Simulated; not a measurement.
The input, for the program:

```yaml
crystal:
  periodic: [false, false, false]
  atoms:
    - {symbol: C, position_ang: [0.000000, 0.000000, 1.841767]}
    - {symbol: Al, position_ang: [0.000000, 0.000000, -0.098433]}
    - {symbol: F, position_ang: [0.000000, 0.000000, -1.743333]}
basis:
  gaussian: {orbitals: def2-mTZVP}
magnetization: {spin_polarized: false, initial_magnetization: 2}
correlation: {method: fic_mrcisd_q, electrons: outside_noble_gas}
```

```sh
$ dft run in.yaml --threads 1 --pin off --events-out ev --progress --plain --max-ram 2393MiB
```

Question: What does the program do with this input?

Answer: Refused. The input was made wrong on purpose (method needs an active space), so the run isn't a sound calculation of what was asked.
```
Error: this correlation method needs an active space: name one as the reference
```

The CCSD(T)/def2-mTZVP run behind this (3 atoms in its input) lasted 0.03 s of wall time on one thread of Arm Neoverse V2. The host was shared, and the program was a development build.
